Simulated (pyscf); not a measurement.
water (H₂O) + H atom (H•) → water (H₂O) + H atom (H•) (substitution at O; doublet surface; H–O broken, H–O formed). PySCF, gas phase, ωB97X-D3(BJ)/def2-SVP geometries. MP2 and CC: frozen core, UHF for open shells. ΔMP2 is the change of the MP2 total energy from the triple- to the quadruple-zeta basis. Energies in eV from the separated reactants.

| level | barrier | reaction energy |
|---|---|---|
| ωB97X-D3(BJ)/def2-TZVP | 1.15 | 0.00 |
| M06-2X/def2-TZVP | 1.02 | 0.00 |
| ωB97M-D3(BJ)/def2-TZVP | 0.99 | 0.00 |
| HF/def2-TZVP | 1.83 | 0.00 |
| CCSD/def2-TZVPP | 1.14 | 0.00 |
| CCSD(T)/def2-TZVPP | 1.08 | 0.00 |
| CCSD(T)/def2-TZVPP + ΔMP2(QZVPP) | (withheld) | 0.00 |

Task: What belongs in the gaps?

Result: 
- CCSD(T)/def2-TZVPP + ΔMP2(QZVPP), barrier: 1.00

Of the functionals in the table, ωB97M-D3(BJ) is closest to CCSD(T)/def2-TZVPP + ΔMP2(QZVPP) in the barrier (0.00 eV apart) and ωB97X-D3(BJ) least close (0.16 eV); that level has limits of its own. The saddle is a nearly pyramidal H₃O radical, whose unpaired electron is Rydberg-like and needs diffuse functions. These basis sets have none, so the barriers and the order of the functionals may change with them, and H₃O may even become a shallow minimum. One saddle was located; it need not be the lowest between these sides. The angle at the attacked O is 106° (front-side attack). The CCSD(T) − MP2 part came from the unnamed code, without density fitting, on the same reference.
